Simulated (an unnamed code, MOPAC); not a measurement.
Molecule: C$_{4}$H$_{3}$O, net charge 0, doublet state. SMILES: [c]1ccco1

Atoms: O1, C2, C3, C4, C5, H6, H7, H8. Bonds: O1-C2, O1-C3, C2-C4, C3-C5, C3-H6, C4-C5, C4-H7, C5-H8.

Bond lengths (Å) and angles (degrees) optimised at AM1 with MOPAC; PM3 with MOPAC; MNDO with MOPAC; PBE/6-31G* with the unnamed code, each started from the B3LYP-D3(BJ)/def2-TZVP structure (unnamed code) of the last column. A row stands for all coordinates that are equal there; 12 of 18 kinds are shown. 6-31G* holds six Cartesian d functions. No wavenumbers were computed at MNDO, PBE/6-31G*, so these may be saddle points.

| coordinate | AM1 | PM3 | MNDO | PBE/6-31G* | B3LYP-D3(BJ)/def2-TZVP |
|---|---|---|---|---|---|
| O1-C2 | 1.340 | 1.298 | 1.326 | 1.340 | 1.327 |
| O1-C3 | 1.419 | 1.425 | 1.387 | 1.391 | 1.384 |
| C2-C4 | 1.500 | 1.491 | 1.497 | 1.366 | 1.351 |
| C3-C5 | 1.414 | 1.407 | 1.427 | 1.370 | 1.354 |
| C3-H6 | 1.085 | 1.086 | 1.077 to 1.081 | 1.087 | 1.074 |
| C4-C5 | 1.405 | 1.399 | 1.412 | 1.447 | 1.443 |
| C5-H8 | 1.088 | 1.088 | 1.079 | 1.090 | 1.077 |
| C2-O1-C3 | 110.3 | 110.6 | 110.4 | 105.4 | 105.7 |
| O1-C2-C4 | 106.7 | 107.5 | 107.6 | 114.0 | 114.0 |
| O1-C3-C5 | 108.7 | 108.2 | 109.4 | 109.7 | 109.5 |
| C2-C4-C5 | 107.2 | 107.1 | 106.2 | 103.5 | 103.5 |
| C3-C5-C4 | 107.1 | 106.6 | 106.1 | 107.3 | 107.3 |

A range marks coordinates that this level makes unequal.

Mean signed difference of all 8 bond lengths from B3LYP-D3(BJ)/def2-TZVP: AM1 0.031 Å, PM3 0.024 Å, MNDO 0.025 Å, PBE/6-31G* 0.011 Å.
